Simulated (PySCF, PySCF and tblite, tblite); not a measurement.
# C₅H₉N: a scan of ring puckering, part 2 of 4

PySCF and tblite. Atoms count from 0.

## (9) Shieldings, coordinate held at 8.2: PBE0/pcSseg-1 in chloroform

The job: settings as JSON, then the geometry in Å.

```
{"job": {"kind": "nmr", "xc": "PBE0", "basis": "pcSseg-1", "solvent": "chloroform", "every": 1, "pop": false}, "charge": 0, "multiplicity": 1}
C      2.493965    -0.152974     0.294798
C      1.227661     0.200083     0.420221
C      0.124819    -0.264410    -0.469970
C     -1.103278    -0.823958     0.280339
C     -1.852116     0.436850    -0.165525
N     -0.723395     0.806566    -1.025414
H      2.817474    -0.832388    -0.476433
H      3.258124     0.215360     0.958090
H      0.925436     0.886307     1.202806
H      0.517795    -0.907617    -1.263763
H     -0.973354    -0.941362     1.353385
H     -1.491563    -1.745800    -0.142338
H     -2.069346     1.135265     0.649701
H     -2.765819     0.273687    -0.741686
H     -0.363194     1.746782    -0.909075
```

Log:

```text
coarse grid: 12072 points
cycle   1  E = -250.2322557684  dE =  7.477e-01  |g| = 3.706e-01  |ddm| = 3.385e+00
cycle   2  E = -250.2347144493  dE = -2.459e-03  |g| = 3.768e-01  |ddm| = 7.243e-01
cycle   3  E = -250.2683345304  dE = -3.362e-02  |g| = 4.965e-02  |ddm| = 3.509e-01
cycle   4  E = -250.2687170683  dE = -3.825e-04  |g| = 2.220e-02  |ddm| = 5.203e-02
cycle   5  E = -250.2688240354  dE = -1.070e-04  |g| = 4.478e-03  |ddm| = 2.187e-02
cycle   6  E = -250.2688283032  dE = -4.268e-06  |g| = 7.420e-04  |ddm| = 4.647e-03
final grid: 115384 points
cycle   7  E = -250.3048608558  dE = -3.174e-05  |g| = 8.266e-03  |ddm| = 2.792e-02
cycle   8  E = -250.3048566403  dE =  4.215e-06  |g| = 9.366e-03  |ddm| = 1.632e-02
cycle   9  E = -250.3048785081  dE = -2.187e-05  |g| = 8.982e-04  |ddm| = 8.813e-03
cycle  10  E = -250.3048786897  dE = -1.815e-07  |g| = 2.615e-04  |ddm| = 8.686e-04
cycle  11  E = -250.3048787057  dE = -1.600e-08  |g| = 7.005e-05  |ddm| = 2.167e-04
cycle  12  E = -250.3048787068  dE = -1.107e-09  |g| = 1.944e-05  |ddm| = 6.651e-05
cycle  13  E = -250.3048787069  dE = -8.907e-11  |g| = 3.927e-06  |ddm| = 1.852e-05
converged SCF energy = -250.3048787069

GIAO shielding tensors (ppm)
atom      isotropic    diamagn.    paramagn.     s11        s22        s33       span
  0 C       66.719     254.084    -187.365    -42.089     80.027    162.218    204.306
  1 C       34.903     255.561    -220.658    -87.294     47.001    145.002    232.295
  2 C      121.443     245.464    -124.021    108.373    115.060    140.896     32.522
  3 C      159.935     250.349     -90.414    143.742    152.833    183.231     39.489
  4 C      140.964     247.232    -106.267    119.202    129.588    174.104     54.902
  5 N      223.345     322.660     -99.316    171.714    227.390    270.931     99.217
  6 H       26.329      31.099      -4.770     23.225     25.447     30.315      7.090
  7 H       26.402      29.073      -2.670     23.691     25.313     30.203      6.512
  8 H       25.174      32.338      -7.164     22.286     24.622     28.614      6.328
  9 H       27.464      32.212      -4.748     24.068     26.626     31.698      7.630
 10 H       29.759      30.797      -1.038     26.863     28.262     34.150      7.287
 11 H       28.951      30.447      -1.496     26.169     26.922     33.761      7.592
 12 H       27.797      29.822      -2.025     25.094     25.764     32.533      7.439
 13 H       28.020      28.646      -0.626     24.519     25.717     33.822      9.303
 14 H       30.635      33.512      -2.878     24.943     28.462     38.499     13.557
```

Wall time 8.1 s (1 thread of AMD EPYC 9R45, shared host); peak memory 0.81 GiB.

This run: HOMO -6.36 eV, LUMO 0.23 eV; dipole 1.56 D.

## (10) Shieldings, coordinate held at 34.2: PBE0/pcSseg-1 in chloroform

The job: settings as JSON, then the geometry in Å.

```
{"job": {"kind": "nmr", "xc": "PBE0", "basis": "pcSseg-1", "solvent": "chloroform", "every": 1, "pop": false}, "charge": 0, "multiplicity": 1}
C      2.403884    -0.008972     0.394738
C      1.111892     0.265388     0.434933
C      0.123733    -0.365391    -0.478489
C     -1.158294    -0.936866     0.150946
C     -1.652154     0.506011     0.031477
N     -0.851471     0.547802    -1.191840
H      2.809398    -0.717406    -0.309188
H      3.107158     0.456722     1.063923
H      0.738382     0.980743     1.154400
H      0.645022    -1.022078    -1.184397
H     -1.083156    -1.383285     1.142320
H     -1.674746    -1.591650    -0.538927
H     -1.320237     1.151614     0.847264
H     -2.721364     0.666918    -0.140282
H     -0.478398     1.461912    -1.451190
```

Log:

```text
coarse grid: 12072 points
cycle   1  E = -250.2249049347  dE =  7.730e-01  |g| = 3.600e-01  |ddm| = 3.375e+00
cycle   2  E = -250.2270861676  dE = -2.181e-03  |g| = 3.658e-01  |ddm| = 6.877e-01
cycle   3  E = -250.2588894796  dE = -3.180e-02  |g| = 5.263e-02  |ddm| = 3.339e-01
cycle   4  E = -250.2593216758  dE = -4.322e-04  |g| = 2.410e-02  |ddm| = 5.532e-02
cycle   5  E = -250.2594488186  dE = -1.271e-04  |g| = 4.792e-03  |ddm| = 2.265e-02
cycle   6  E = -250.2594534756  dE = -4.657e-06  |g| = 1.133e-03  |ddm| = 4.947e-03
final grid: 115384 points
cycle   7  E = -250.2945886113  dE = -3.344e-05  |g| = 8.621e-03  |ddm| = 3.399e-02
cycle   8  E = -250.2945815933  dE =  7.018e-06  |g| = 1.027e-02  |ddm| = 1.765e-02
cycle   9  E = -250.2946075152  dE = -2.592e-05  |g| = 1.064e-03  |ddm| = 9.765e-03
cycle  10  E = -250.2946077736  dE = -2.584e-07  |g| = 2.864e-04  |ddm| = 9.924e-04
cycle  11  E = -250.2946077930  dE = -1.945e-08  |g| = 7.522e-05  |ddm| = 2.387e-04
cycle  12  E = -250.2946077943  dE = -1.280e-09  |g| = 1.993e-05  |ddm| = 7.047e-05
cycle  13  E = -250.2946077944  dE = -9.516e-11  |g| = 4.247e-06  |ddm| = 1.927e-05
converged SCF energy = -250.2946077944

GIAO shielding tensors (ppm)
atom      isotropic    diamagn.    paramagn.     s11        s22        s33       span
  0 C       61.005     253.784    -192.780    -54.321     76.245    161.089    215.410
  1 C       42.847     255.128    -212.281    -84.119     42.712    169.947    254.065
  2 C      116.689     245.437    -128.748     97.822    119.784    132.460     34.639
  3 C      152.863     249.332     -96.469    131.530    160.810    166.248     34.718
  4 C      137.473     249.012    -111.539    110.328    135.826    166.265     55.938
  5 N      202.550     321.856    -119.306    147.854    213.470    246.327     98.472
  6 H       26.011      30.979      -4.968     22.479     25.435     30.118      7.639
  7 H       26.082      29.017      -2.935     23.042     25.192     30.012      6.970
  8 H       24.538      31.761      -7.223     21.793     22.507     29.313      7.520
  9 H       27.884      32.187      -4.303     23.270     27.234     33.150      9.879
 10 H       30.282      30.246       0.036     26.213     28.002     36.630     10.417
 11 H       28.901      30.725      -1.824     26.192     26.981     33.531      7.339
 12 H       27.752      30.939      -3.187     24.220     27.454     31.582      7.361
 13 H       28.532      29.113      -0.581     24.478     25.704     35.413     10.935
 14 H       30.717      33.361      -2.644     25.481     26.393     40.276     14.795
```

Run time: 8 s. Hardware: 1 thread of AMD EPYC 9R45, shared host; peak memory 0.76 GiB.

Key values: HOMO -6.84 eV, LUMO 0.13 eV; dipole 1.48 D.

## (11) Shieldings, coordinate held at -28.2: PBE0/pcSseg-1 in chloroform

The job: settings as JSON, then the geometry in Å.

```
{"job": {"kind": "nmr", "xc": "PBE0", "basis": "pcSseg-1", "solvent": "chloroform", "every": 1, "pop": false}, "charge": 0, "multiplicity": 1}
C      2.546999    -0.353356     0.046306
C      1.384179     0.155486     0.412953
C      0.106656    -0.066876    -0.308284
C     -1.103794    -0.592051     0.487029
C     -1.897125     0.265656    -0.498092
N     -0.724195     1.160986    -0.626455
H      2.641656    -0.971059    -0.831344
H      3.449287    -0.175649     0.606075
H      1.314671     0.775051     1.299096
H      0.256699    -0.616885    -1.236818
H     -1.128415    -0.183941     1.494616
H     -1.275471    -1.668855     0.513615
H     -2.819162     0.738629    -0.154003
H     -2.069890    -0.232220    -1.450828
H     -0.687051     1.790135     0.171299
```

Log:

```text
coarse grid: 12072 points
cycle   1  E = -250.2233645139  dE =  7.455e-01  |g| = 3.682e-01  |ddm| = 3.374e+00
cycle   2  E = -250.2272210700  dE = -3.857e-03  |g| = 3.665e-01  |ddm| = 6.923e-01
cycle   3  E = -250.2587921047  dE = -3.157e-02  |g| = 5.394e-02  |ddm| = 3.314e-01
cycle   4  E = -250.2592502303  dE = -4.581e-04  |g| = 2.328e-02  |ddm| = 5.147e-02
cycle   5  E = -250.2593678588  dE = -1.176e-04  |g| = 4.496e-03  |ddm| = 2.012e-02
cycle   6  E = -250.2593720660  dE = -4.207e-06  |g| = 1.067e-03  |ddm| = 4.707e-03
final grid: 115384 points
cycle   7  E = -250.2960527168  dE = -4.397e-05  |g| = 8.833e-03  |ddm| = 3.709e-02
cycle   8  E = -250.2960471831  dE =  5.534e-06  |g| = 1.015e-02  |ddm| = 1.722e-02
cycle   9  E = -250.2960727713  dE = -2.559e-05  |g| = 1.136e-03  |ddm| = 9.334e-03
cycle  10  E = -250.2960730703  dE = -2.989e-07  |g| = 2.943e-04  |ddm| = 1.015e-03
cycle  11  E = -250.2960730901  dE = -1.987e-08  |g| = 8.669e-05  |ddm| = 2.616e-04
cycle  12  E = -250.2960730918  dE = -1.704e-09  |g| = 2.426e-05  |ddm| = 8.490e-05
cycle  13  E = -250.2960730920  dE = -1.436e-10  |g| = 4.218e-06  |ddm| = 2.347e-05
converged SCF energy = -250.2960730920

GIAO shielding tensors (ppm)
atom      isotropic    diamagn.    paramagn.     s11        s22        s33       span
  0 C       63.990     253.945    -189.956    -46.988     77.006    161.951    208.940
  1 C       36.489     253.360    -216.870    -82.676     50.684    141.461    224.137
  2 C      117.691     248.326    -130.635     94.586    124.598    133.889     39.304
  3 C      145.068     248.643    -103.575    119.901    152.788    162.513     42.613
  4 C      139.193     250.893    -111.700    121.183    134.204    162.192     41.009
  5 N      181.245     322.247    -141.002    139.515    181.894    222.326     82.811
  6 H       26.069      31.111      -5.042     22.814     25.284     30.109      7.295
  7 H       26.309      28.624      -2.315     23.567     25.260     30.100      6.533
  8 H       25.442      31.761      -6.319     22.723     24.296     29.307      6.584
  9 H       27.707      33.122      -5.415     25.357     27.282     30.481      5.125
 10 H       29.252      31.638      -2.387     27.726     28.240     31.789      4.063
 11 H       29.381      30.491      -1.110     25.637     26.126     36.380     10.743
 12 H       28.720      29.518      -0.798     25.013     26.107     35.040     10.027
 13 H       28.308      30.337      -2.028     25.723     26.429     32.772      7.049
 14 H       29.884      34.246      -4.362     26.504     28.569     34.578      8.073
```

Run time: 7.9 s. Hardware: 1 thread of AMD EPYC 9R45, shared host; peak memory 0.83 GiB.

In short: HOMO -6.42 eV, LUMO 0.13 eV; dipole 1.96 D.

## (12) Shieldings, coordinate held at -15: PBE0/pcSseg-1 in chloroform

The job: settings as JSON, then the geometry in Å.

```
{"job": {"kind": "nmr", "xc": "PBE0", "basis": "pcSseg-1", "solvent": "chloroform", "every": 1, "pop": false}, "charge": 0, "multiplicity": 1}
C      2.546600    -0.293677     0.133753
C      1.343179     0.171126     0.418156
C      0.115636    -0.126253    -0.364799
C     -1.096455    -0.681731     0.413524
C     -1.925950     0.324683    -0.387830
N     -0.700859     1.047254    -0.791619
H      2.718568    -0.935635    -0.714312
H      3.406945    -0.052670     0.734775
H      1.197567     0.817756     1.276204
H      0.349184    -0.724129    -1.249962
H     -1.050317    -0.441294     1.474423
H     -1.322442    -1.738490     0.286955
H     -2.667032     0.910237     0.158401
H     -2.392493    -0.110559    -1.273252
H     -0.522483     1.844846    -0.188729
```

Log:

```text
coarse grid: 12072 points
cycle   1  E = -250.2297662048  dE =  7.343e-01  |g| = 3.705e-01  |ddm| = 3.385e+00
cycle   2  E = -250.2331637003  dE = -3.397e-03  |g| = 3.714e-01  |ddm| = 7.199e-01
cycle   3  E = -250.2656319578  dE = -3.247e-02  |g| = 5.210e-02  |ddm| = 3.456e-01
cycle   4  E = -250.2660595570  dE = -4.276e-04  |g| = 2.237e-02  |ddm| = 5.121e-02
cycle   5  E = -250.2661678960  dE = -1.083e-04  |g| = 4.444e-03  |ddm| = 2.013e-02
cycle   6  E = -250.2661720482  dE = -4.152e-06  |g| = 9.365e-04  |ddm| = 4.479e-03
final grid: 115384 points
cycle   7  E = -250.3021630559  dE = -3.773e-05  |g| = 8.535e-03  |ddm| = 3.297e-02
cycle   8  E = -250.3021581051  dE =  4.951e-06  |g| = 9.748e-03  |ddm| = 1.671e-02
cycle   9  E = -250.3021818409  dE = -2.374e-05  |g| = 1.085e-03  |ddm| = 9.064e-03
cycle  10  E = -250.3021821192  dE = -2.783e-07  |g| = 2.609e-04  |ddm| = 9.573e-04
cycle  11  E = -250.3021821347  dE = -1.544e-08  |g| = 8.023e-05  |ddm| = 2.225e-04
cycle  12  E = -250.3021821361  dE = -1.475e-09  |g| = 1.942e-05  |ddm| = 7.886e-05
cycle  13  E = -250.3021821362  dE = -8.868e-11  |g| = 3.798e-06  |ddm| = 1.803e-05
converged SCF energy = -250.3021821362

GIAO shielding tensors (ppm)
atom      isotropic    diamagn.    paramagn.     s11        s22        s33       span
  0 C       64.267     253.888    -189.622    -45.655     76.961    161.494    207.149
  1 C       35.079     254.619    -219.540    -84.085     51.284    138.037    222.122
  2 C      121.458     247.097    -125.640    104.808    120.079    139.485     34.677
  3 C      151.325     249.355     -98.030    129.919    148.887    175.170     45.251
  4 C      141.577     249.130    -107.553    126.247    127.721    170.762     44.514
  5 N      206.214     322.536    -116.322    161.662    195.030    261.949    100.287
  6 H       26.155      31.080      -4.924     22.987     25.275     30.204      7.216
  7 H       26.343      28.755      -2.411     23.604     25.260     30.165      6.561
  8 H       25.419      32.112      -6.693     22.591     24.637     29.029      6.438
  9 H       27.258      32.556      -5.298     25.039     26.339     30.397      5.358
 10 H       29.133      31.279      -2.146     27.227     28.064     32.109      4.881
 11 H       29.286      30.503      -1.217     26.049     26.699     35.110      9.062
 12 H       28.460      29.321      -0.861     25.215     26.087     34.077      8.863
 13 H       27.959      29.505      -1.546     24.772     26.326     32.778      8.006
 14 H       29.776      34.043      -4.266     25.437     28.578     35.314      9.877
```

Wall time 7.7 s (1 thread of AMD EPYC 9R45, shared host); peak memory 0.81 GiB.

In short: HOMO -6.35 eV, LUMO 0.13 eV; dipole 1.88 D.

## (13) Shieldings, coordinate held at 0.4: PBE0/pcSseg-1 in chloroform

The job: settings as JSON, then the geometry in Å.

```
{"job": {"kind": "nmr", "xc": "PBE0", "basis": "pcSseg-1", "solvent": "chloroform", "every": 1, "pop": false}, "charge": 0, "multiplicity": 1}
C      2.519978    -0.202704     0.243208
C      1.271147     0.188311     0.422117
C      0.123597    -0.217658    -0.437061
C     -1.098502    -0.778820     0.322921
C     -1.895157     0.402465    -0.241937
N     -0.706469     0.891829    -0.955542
H      2.793104    -0.868937    -0.558508
H      3.318172     0.123788     0.888452
H      1.020984     0.862573     1.233416
H      0.466997    -0.849823    -1.262067
H     -0.984608    -0.774813     1.404975
H     -1.427669    -1.762124    -0.002284
H     -2.308742     1.081082     0.509209
H     -2.686178     0.132048    -0.945168
H     -0.386974     1.811565    -0.674123
```

Log:

```text
coarse grid: 12072 points
cycle   1  E = -250.2306926993  dE =  7.381e-01  |g| = 3.715e-01  |ddm| = 3.390e+00
cycle   2  E = -250.2334100188  dE = -2.717e-03  |g| = 3.764e-01  |ddm| = 7.291e-01
cycle   3  E = -250.2668524799  dE = -3.344e-02  |g| = 5.054e-02  |ddm| = 3.522e-01
cycle   4  E = -250.2672524504  dE = -4.000e-04  |g| = 2.214e-02  |ddm| = 5.160e-02
cycle   5  E = -250.2673588123  dE = -1.064e-04  |g| = 4.442e-03  |ddm| = 2.143e-02
cycle   6  E = -250.2673630150  dE = -4.203e-06  |g| = 7.587e-04  |ddm| = 4.545e-03
final grid: 115384 points
cycle   7  E = -250.3037374390  dE = -3.482e-05  |g| = 8.486e-03  |ddm| = 2.966e-02
cycle   8  E = -250.3037329254  dE =  4.514e-06  |g| = 9.627e-03  |ddm| = 1.664e-02
cycle   9  E = -250.3037560735  dE = -2.315e-05  |g| = 9.893e-04  |ddm| = 9.054e-03
cycle  10  E = -250.3037562979  dE = -2.244e-07  |g| = 2.731e-04  |ddm| = 9.281e-04
cycle  11  E = -250.3037563153  dE = -1.734e-08  |g| = 7.418e-05  |ddm| = 2.219e-04
cycle  12  E = -250.3037563165  dE = -1.241e-09  |g| = 2.085e-05  |ddm| = 7.295e-05
cycle  13  E = -250.3037563166  dE = -1.045e-10  |g| = 4.148e-06  |ddm| = 2.022e-05
converged SCF energy = -250.3037563166

GIAO shielding tensors (ppm)
atom      isotropic    diamagn.    paramagn.     s11        s22        s33       span
  0 C       65.907     254.066    -188.159    -42.892     78.845    161.768    204.660
  1 C       34.196     255.445    -221.249    -86.426     49.098    139.915    226.340
  2 C      122.086     245.718    -123.633    109.636    114.513    142.108     32.472
  3 C      158.488     250.375     -91.888    143.605    148.351    183.507     39.902
  4 C      141.810     247.175    -105.364    122.085    128.875    174.471     52.386
  5 N      222.017     322.821    -100.804    170.372    219.756    275.924    105.552
  6 H       26.296      31.100      -4.803     23.201     25.382     30.307      7.106
  7 H       26.393      28.975      -2.582     23.696     25.297     30.187      6.491
  8 H       25.297      32.370      -7.073     22.432     24.803     28.657      6.226
  9 H       27.291      32.256      -4.965     24.353     26.352     31.167      6.815
 10 H       29.476      31.005      -1.530     27.171     27.915     33.342      6.172
 11 H       29.055      30.468      -1.413     26.101     27.081     33.983      7.882
 12 H       27.981      29.507      -1.526     25.183     25.815     32.944      7.762
 13 H       27.916      28.712      -0.796     24.419     25.940     33.390      8.971
 14 H       30.312      33.657      -3.345     24.910     28.668     37.359     12.449
```

It took 7.7 s on 1 thread of AMD EPYC 9R45, shared host; peak memory 0.76 GiB.

In short: HOMO -6.31 eV, LUMO 0.19 eV; dipole 1.69 D.

## (14) Shieldings, coordinate held at 15.6: PBE0/pcSseg-1 in chloroform

The job: settings as JSON, then the geometry in Å.

```
{"job": {"kind": "nmr", "xc": "PBE0", "basis": "pcSseg-1", "solvent": "chloroform", "every": 1, "pop": false}, "charge": 0, "multiplicity": 1}
C      2.461210    -0.106056     0.336742
C      1.183163     0.215315     0.419584
C      0.124160    -0.303442    -0.494704
C     -1.111676    -0.863698     0.240623
C     -1.795940     0.465491    -0.097450
N     -0.747051     0.728477    -1.084760
H      2.819706    -0.796147    -0.409512
H      3.199360     0.298595     1.008494
H      0.839515     0.911538     1.175312
H      0.564007    -0.952416    -1.258914
H     -0.974794    -1.088568     1.295810
H     -1.554416    -1.715849    -0.265746
H     -1.827655     1.161907     0.748547
H     -2.790520     0.408307    -0.545338
H     -0.365859     1.668935    -1.103549
```

Log:

```text
coarse grid: 12072 points
cycle   1  E = -250.2333536100  dE =  7.557e-01  |g| = 3.689e-01  |ddm| = 3.379e+00
cycle   2  E = -250.2356777081  dE = -2.324e-03  |g| = 3.754e-01  |ddm| = 7.169e-01
cycle   3  E = -250.2691734985  dE = -3.350e-02  |g| = 4.913e-02  |ddm| = 3.480e-01
cycle   4  E = -250.2695447305  dE = -3.712e-04  |g| = 2.235e-02  |ddm| = 5.250e-02
cycle   5  E = -250.2696531664  dE = -1.084e-04  |g| = 4.553e-03  |ddm| = 2.202e-02
cycle   6  E = -250.2696575536  dE = -4.387e-06  |g| = 8.027e-04  |ddm| = 4.717e-03
final grid: 115384 points
cycle   7  E = -250.3056470388  dE = -3.162e-05  |g| = 8.149e-03  |ddm| = 2.811e-02
cycle   8  E = -250.3056427617  dE =  4.277e-06  |g| = 9.288e-03  |ddm| = 1.623e-02
cycle   9  E = -250.3056641339  dE = -2.137e-05  |g| = 8.487e-04  |ddm| = 8.779e-03
cycle  10  E = -250.3056642928  dE = -1.589e-07  |g| = 2.571e-04  |ddm| = 8.434e-04
cycle  11  E = -250.3056643083  dE = -1.546e-08  |g| = 6.933e-05  |ddm| = 2.194e-04
cycle  12  E = -250.3056643093  dE = -1.075e-09  |g| = 1.971e-05  |ddm| = 6.424e-05
cycle  13  E = -250.3056643094  dE = -9.243e-11  |g| = 4.353e-06  |ddm| = 1.927e-05
converged SCF energy = -250.3056643094

GIAO shielding tensors (ppm)
atom      isotropic    diamagn.    paramagn.     s11        s22        s33       span
  0 C       66.558     254.085    -187.527    -43.256     80.755    162.174    205.430
  1 C       36.442     255.641    -219.200    -87.880     44.824    152.381    240.261
  2 C      120.254     245.536    -125.282    106.174    116.116    138.472     32.298
  3 C      159.244     250.059     -90.815    141.479    156.569    179.684     38.206
  4 C      139.783     247.886    -108.103    116.105    130.391    172.853     56.748
  5 N      220.845     322.431    -101.586    170.490    228.867    263.179     92.689
  6 H       26.300      31.098      -4.799     23.113     25.469     30.317      7.204
  7 H       26.354      29.129      -2.774     23.574     25.303     30.187      6.613
  8 H       24.994      32.226      -7.232     22.072     24.200     28.710      6.638
  9 H       27.653      32.229      -4.575     23.862     26.893     32.205      8.343
 10 H       29.992      30.582      -0.590     26.612     28.456     34.908      8.297
 11 H       28.878      30.444      -1.566     26.273     26.696     33.666      7.393
 12 H       27.706      30.175      -2.469     25.006     25.878     32.234      7.227
 13 H       28.160      28.755      -0.595     24.603     25.613     34.263      9.660
 14 H       30.835      33.427      -2.592     25.115     28.039     39.351     14.236
```

Run time: 7.7 s. Hardware: 1 thread of AMD EPYC 9R45, shared host; peak memory 0.83 GiB.

Key values: HOMO -6.45 eV, LUMO 0.25 eV; dipole 1.45 D.

[end of part 2 of 4]
